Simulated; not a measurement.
Species: C3H2F5, net charge 0, doublet state. It need not be the lowest isomer of its formula. SMILES: FC(F)[CH]C(F)(F)F
Structure (B3LYP-D3(BJ)/def2-TZVP minimum search):
```xyz
10

F     -2.3256     0.4564     0.3389
C     -1.2784    -0.4159     0.4920
F     -1.7966    -1.6775     0.3727
C     -0.2777    -0.1868    -0.5770
C      1.0813     0.3186    -0.2662
F      1.0656     1.6333     0.0598
F      1.6254    -0.3306     0.7870
F      1.9092     0.1745    -1.3123
H     -0.8850    -0.3014     1.5023
H     -0.5695    -0.2992    -1.6109
```
Charge 0, spin multiplicity 2.


Quantity: enthalpy of formation at 298 K (from the atomisation energy, B3LYP-D3(BJ)/def2-TZVP harmonic zero-point and thermal terms from the program, and the atoms' enthalpies of formation in the G2/97 table; no spin-orbit terms, and no core term in the frozen-core levels), in kJ/mol. Cores are frozen in the correlated levels unless marked. UHF or UKS for open shells. No spin-orbit coupling. Non-relativistic. The coupled-cluster limit lacks core correlation, which all-electron functionals hold. Basis-set limits of correlation are two-point, X^-3; Hartree-Fock from the larger set. The bracket is a focal-point correction in the basis named.

| level | program | enthalpy of formation at 298 K (kJ/mol) |
|---|---|---|
| HF/cc-pVDZ | unnamed code | 394.2 |
| BLYP-D3(BJ)/def2-TZVPD | unnamed code + dftd3 | -976.4 |
| BLYP-D4/def2-TZVPD | unnamed code + dftd4 | -982.2 |
| r2SCAN-D4/def2-TZVPD | unnamed code + dftd4 | -1009.4 |
| B3LYP-D4/def2-TZVPD | unnamed code + dftd4 | -931.5 |
| LC-wPBE-D4/def2-TZVPD | unnamed code + dftd4 | -1032.5 |
| SCS-MP2/6-31G | unnamed code | -202.3 |
| CCSD/6-31G* | unnamed code | -641.1 |
| CCSD(T)/cc-pVTZ | unnamed code | -832.8 |
| RI-MP2/CBS(cc-pVTZ,cc-pVQZ)+[CCSD(T)-MP2]/cc-pVTZ | unnamed code | -949.7 |
